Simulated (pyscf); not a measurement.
F–SiH₃ + silylamine (H₂N–SiH₃) → H₃Si–NH–SiH₃ + hydrogen fluoride (HF), a four-centre exchange (singlet surface; F–Si, H–N broken, N–Si, F–H formed). PySCF, gas phase, ωB97X-D3(BJ)/def2-SVP geometries. Energies in kcal/mol from the separated reactants.

Small-basis levels: PySCF, no dispersion term, spherical d functions. AM1 to PM7: differences of heats of formation from MOPAC. Cost: rough CPU time at the saddle relative to B3LYP/6-31G*, from one job on a shared machine.

```json
[
 {"level": "HF/6-31G*", "barrier": "46.2", "reaction energy": "+26.2", "cost": "0.09"},
 {"level": "SVWN5/6-31G*", "barrier": "___", "reaction energy": "+24.6", "cost": "0.9"},
 {"level": "BP86/6-31G*", "barrier": "25.7", "reaction energy": "+26.5", "cost": "1"},
 {"level": "PBE/6-31G*", "barrier": "23.2", "reaction energy": "+26.5", "cost": "1"},
 {"level": "B3LYP/STO-3G", "barrier": "9.3", "reaction energy": "+17.6", "cost": "0.5"},
 {"level": "M06-2X/6-31G*", "barrier": "27.3", "reaction energy": "+23.7", "cost": "2"},
 {"level": "B3LYP/6-311+G**", "barrier": "29.7", "reaction energy": "+15.8", "cost": "2"},
 {"level": "PBE/def2-SVP", "barrier": "19.6", "reaction energy": "+19.7", "cost": "2"},
  {"level": "AM1", "barrier": "___", "reaction energy": "+6.3", "cost": "–"},
  {"level": "PM3", "barrier": "59.7", "reaction energy": "+4.8", "cost": "–"},
  {"level": "PM6", "barrier": "37.2", "reaction energy": "+9.4", "cost": "–"},
  {"level": "PM7", "barrier": "61.6", "reaction energy": "+20.3", "cost": "–"},
 {"level": "ωB97M-D3(BJ)/def2-TZVP", "barrier": "___", "reaction energy": "+18.4", "cost": "–"}
]
```

Question: Complete the blanks.

Answer: 
- SVWN5/6-31G*, barrier: 11.0
- AM1, barrier: 83.5
- ωB97M-D3(BJ)/def2-TZVP, barrier: 28.4

Against the last row the barrier runs from -19.1 (B3LYP/STO-3G) to +55.1 kcal/mol (AM1). At SVWN5/6-31G*, BP86/6-31G*, PBE/6-31G*, B3LYP/STO-3G and (barely) PBE/def2-SVP this geometry lies under one side, so the entry may be no barrier of that level: it is a single point on another level's saddle. ωB97M-D3(BJ)/def2-TZVP has limits of its own. On the reactant side the descent ends in a complex (not fully relaxed), 4.1 kcal/mol under the separated species and 30.5 kcal/mol under the saddle at ωB97X-D3(BJ)/def2-TZVP. On the product side the descent ends in a complex, 7.7 kcal/mol under the separated species and 17.6 kcal/mol under the saddle at ωB97X-D3(BJ)/def2-TZVP. The same reactants have a lower exit, to H₂N–SiH₂–F + SiH₄ (barrier +18.2 kcal/mol at ωB97M-D3(BJ), against +28.4 kcal/mol here). One saddle was located; it need not be the lowest between these sides.
